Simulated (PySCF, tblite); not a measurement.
Isomers of C4H7N2 (doublet state), one GFN2-xTB conformer each. Single-point energies are computed at B3LYP/pcH-1 (PySCF, gas phase, no added dispersion term), electronic only. GFN2-xTB treats the open shell by occupation alone, and not every SCF solution was tested for stability.

**Question.** Rank them by B3LYP/pcH-1 energy, lowest first (kJ/mol).
A. `[N:1]#[C:2][CH2:3][CH2:4][CH2:5][NH:6]` (doublet state) with C2–C3–C4–C5 -63°, C3–C4–C5–N6 176°, C4–C5–N6–H -15°
B. `[H]/[N:4]=[C:3](\[C:2]=[CH2:1])[CH2:5][NH2:6]` (doublet state) with C2–C3–C5–N6 180°, C3–C5–N6–H -58° and 58°
C. `[N:1]#[C:2][CH2:3][CH:4][CH2:5][NH2:6]` (doublet state) with C2–C3–C4–C5 95°, C3–C4–C5–N6 40°, C4–C5–N6–H -173° and 68°
D. `[H]/[N:3]=[C:2]([CH2:1])\[CH:4]=[N:5]\[CH3:6]` (doublet state) with H–C1–C2–N3 0° and 180°, C1–C2–C4–N5 180°
E. `[CH2:1]=[CH:2][NH:3][CH:4][N:5]=[CH2:6]` (doublet state) with C1–C2–N3–C4 180°, C2–N3–C4–N5 180°, N3–C4–N5–C6 180°

**Answer.** E (0.0), C (16.9), D (24.3), A (27.4), B (89.0).

Neighbours under 21 kJ/mol apart (C=CN[CH]N=C and N#CC[CH]CN; N#CC[CH]CN and [H]/N=C([CH2])\C=N\C; [H]/N=C([CH2])\C=N\C and N#CCCC[NH]) can change places with a better method, another conformer or zero-point energy. GFN2-xTB itself gives, in the same order: 0.0, 112.9, 83.6, 113.4, 146.4. Both levels put the same isomer lowest; measured from each level's own lowest isomer, the values differ by up to 96.0 kJ/mol (N#CC[CH]CN: 112.9 against 16.9).

**Question.** What happens when harmonic zero-point energies from GFN2-xTB frequencies are added?

**Answer.** 
```
              SMILES  ZPE (kJ/mol)  electronic (kJ/mol)  with ZPE (kJ/mol)
         C=CN[CH]N=C         266.5                  0.0                0.0
          N#CC[CH]CN         270.1                 16.9               20.6
[H]/N=C([CH2])\C=N\C         266.2                 24.3               24.0
          N#CCCC[NH]         269.7                 27.4               30.6
   [H]/N=C(\[C]=C)CN         266.8                 89.0               89.3
```

The zero-point energies span 3.9 kJ/mol. The order is unchanged.

**Question.** As an exercise, what shares would exp(−E/RT) give at 2000 K from these electronic energies alone (no entropy, no degeneracies)?

**Answer.** RT = 16.629 kJ/mol: C=CN[CH]N=C 55.8 %, N#CC[CH]CN 20.2 %, [H]/N=C([CH2])\C=N\C 13.0 %, N#CCCC[NH] 10.8 %, [H]/N=C(\[C]=C)CN 0.3 %.

Wall-clock times with 13 atoms in the input: PySCF (5 runs), 29 to 57 s each. They ran on one thread of various Arm Neoverse processors. The times give a sense of scale. The hosts were shared, so the times are rough.
